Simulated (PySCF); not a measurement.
**Induced dipoles and field energies**

Compound: C3H6ClFO.
Geometry (GFN2-xTB, Å), atoms numbered from 1 in this order:
```
atom  x, y, z in Å
C1    -1.9212    0.2142    0.0692
O2    -0.7008   -0.0095   -0.5961
C3     0.3987   -0.0528    0.2755
C4     1.6530   -0.2122   -0.5723
F5     1.9986    0.9678   -1.1431
Cl6    3.0154   -0.7517    0.4364
H7    -1.9191    1.1782    0.5908
H8    -2.6905    0.2178   -0.6993
H9    -2.1282   -0.5819    0.7942
H10    0.4747    0.8731    0.8647
H11    0.3175   -0.9061    0.9655
H12    1.5032   -0.9376   -1.3791
```

Level: CAM-B3LYP/def2-SVPD (PySCF); nuclei fixed, core orbitals frozen in the response. Permanent dipole (-2.318, -0.659, 1.191) D (1 au = 2.5417 D). Static polarisability (au):

```
x   70.61 -4.47  2.92
y   -4.47 51.85 -2.01
z    2.92 -2.01 53.32
```

Only the terms in μ and α are kept: μ(F) = μ + αF and ΔE = −μ·F − ½ F·αF.

**Question.** What do fields of 0.051 V/Å (0.001 au) along the six axis directions do?

**Answer.** 
```
field along  induced x (D)  induced y (D)  induced z (D)  total size (D)  −μ·F (kJ/mol)  −½F·αF (kJ/mol)
         +x          0.179         -0.011          0.007           2.541         +2.394           -0.093
         −x         -0.179          0.011         -0.007           2.839         -2.394           -0.093
         +y         -0.011          0.132         -0.005           2.666         +0.681           -0.068
         −y          0.011         -0.132          0.005           2.716         -0.681           -0.068
         +z          0.007         -0.005          0.136           2.746         -1.230           -0.070
         −z         -0.007          0.005         -0.136           2.636         +1.230           -0.070
```

**Question.** For the field (0.0001, -0.0009, -0.0007) au, what is the induced dipole, and what angle does it make with the field?

**Answer.** αF = (0.023, -0.116, -0.090) D, at 3.9° to the field. The polarisability along this direction, F·αF/F², is 50.91 au, against a mean of 58.59 au.

**Question.** Which field along μ doubles the dipole in that direction (linear response)?

**Answer.** The polarisability along the dipole is 62.40 au, so F = 1.0576 au / 62.40 au = 0.0169 au = 0.87 V/Å; higher-order terms are ignored.

**Question.** What field makes μF equal to kT at 100 K?

**Answer.** kT = 0.3167 × 10⁻³ Eh, so F = 0.000299 au = 1.54 MV/cm.

**Question.** Induction energy −ᾱe²/2R⁴ of a unit charge at 14 Å, the molecule taken as a point?

**Answer.** R = 26.46 bohr, so the energy is −58.6/(2 × 26.46⁴) Eh = -0.157 kJ/mol. The charge–dipole term at its most favourable orientation, −μe/R², is -3.97 kJ/mol.

Isolated species at its GFN2-xTB geometry (one conformer only).

The run behind these numbers computed excited states as well. On one thread of an x86-64 server, on a shared host, this took 32 s of wall time.
